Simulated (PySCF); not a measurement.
Gas-phase reaction: 3 CH2CF2 + C4H6 (butadiene) ⇌ 6 F + 2 C5H6 (cyclopentadiene)

Computed with PySCF (xtb for GFN2) and rigid-rotor harmonic-oscillator thermochemistry at 1 bar. † marks an energy on the PBE0/def2-TZVP geometry and frequencies; other levels use their own. CCSD(T) freezes the core. 6-31G* has spherical d functions here. Open shells (unrestricted): F (multiplicity 2, electronic degeneracy 6); the rest are closed-shell singlets. GFN2 has no spin-polarisation term. Spin-orbit splitting is ignored; it lowers the true energy and changes the entropy of F. CCSD(T) isn't extrapolated to the basis-set limit. The harmonic model lacks anharmonicity and excited electronic states, which grow with temperature; levels with a mode under 35 cm⁻¹ are left out. Internal rotation in C4H6 (butadiene) is treated as a harmonic vibration of one conformer, which makes the entropy rough. Warning, point group unlike the PBE0 one: C5H6 (cyclopentadiene) (GFN2-xTB).

ΔH° and ΔS° at 298 K: CCSD(T)/def2-SVP† 1554 kJ, 439 J/K; GFN2-xTB 1575 kJ, 441 J/K; HF/6-31G* 949 kJ, 442 J/K.

Task: With the heat capacities included, give log10 K (1 bar) at 600, 1200, 1600, 2000, 2500 K from CCSD(T)/def2-SVP†, GFN2-xTB, HF/6-31G*.

Result: 
| T (K) | CCSD(T)/def2-SVP† | GFN2-xTB | HF/6-31G* |
|---|---|---|---|
| 600 | -112.2 | -113.9 | -59.3 |
| 1200 | -44.1 | -45.1 | -17.6 |
| 1600 | -27.0 | -27.8 | -7.0 |
| 2000 | -16.7 | -17.4 | -0.7 |
| 2500 | -8.4 | -9.0 | 4.4 |
